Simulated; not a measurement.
Input file:

```yaml
crystal:
  periodic: [false, false, false]
  atoms:
    - {symbol: C, position_ang: [0.000000, -1.189587, -0.766512]}
    - {symbol: Ge, position_ang: [0.000000, 0.073797, 0.755332]}
    - {symbol: Si, position_ang: [0.000000, 0.317856, -1.625785]}
basis:
  gaussian: {orbitals: cc-pVDZ}
magnetization: {spin_polarized: true, initial_magnetization: 2}
correlation: {method: ccsdt_q, electrons: outside_noble_gas}
```

```sh
$ dft run in.yaml --threads 1 --pin off --events-out ev --progress --plain --max-ram 2393MiB
```

The program prints:

```
1168 factors; integrals over basis functions are off by at most 1.3e-7 eV
mean field evaluation 1: about -65358.5044 eV, gradient 1.7e1 eV
mean field evaluation 2: about -65358.5608 eV, gradient 1.7e1 eV
mean field evaluation 4: about -65360.7383 eV, gradient 2.4e0 eV
mean field evaluation 8: about -65361.0745 eV, gradient 6.8e-1 eV
mean field evaluation 16: about -65361.1788 eV, gradient 6.6e-2 eV
mean field evaluation 32: about -65361.1553 eV, gradient 3.4e-1 eV
mean field evaluation 64: about -65361.1790 eV, gradient 1.1e-5 eV
mean field evaluation 96: about -65360.3449 eV, gradient 4.5e-1 eV
mean field evaluation 128: about -65360.3708 eV, gradient 5.5e0 eV
mean field evaluation 160: about -65361.1765 eV, gradient 2.0e-1 eV
...
cycle  19  -8.28187738 eV  change    2.3e-5 eV  update   7.2e-5
cycle  20  -8.28198054 eV  change   -1.0e-4 eV  update   4.2e-5
cycle  21  -8.28198494 eV  change   -4.4e-6 eV  update   2.6e-5
cycle  22  -8.28199045 eV  change   -5.5e-6 eV  update   1.7e-5
cycle  23  -8.28199231 eV  change   -1.9e-6 eV  update   9.9e-6
cycle  24  -8.28198754 eV  change    4.8e-6 eV  update   6.5e-6
cycle  25  -8.28198684 eV  change    7.0e-7 eV  update   3.7e-6
cycle  26  -8.28198762 eV  change   -7.8e-7 eV  update   2.1e-6
cycle  27  -8.28198625 eV  change    1.4e-6 eV  update   1.3e-6
cycle  28  -8.28198567 eV  change    5.8e-7 eV  update   8.6e-7
perturbative correction -0.06989544 eV, -0.0025686100 hartree
Total energy: -65369.53084064 eV, -2402.2859493341 hartree
```

Ran on 1 thread of Arm Neoverse V1, shared host: 89 s wall, 0.48 GiB peak host memory.
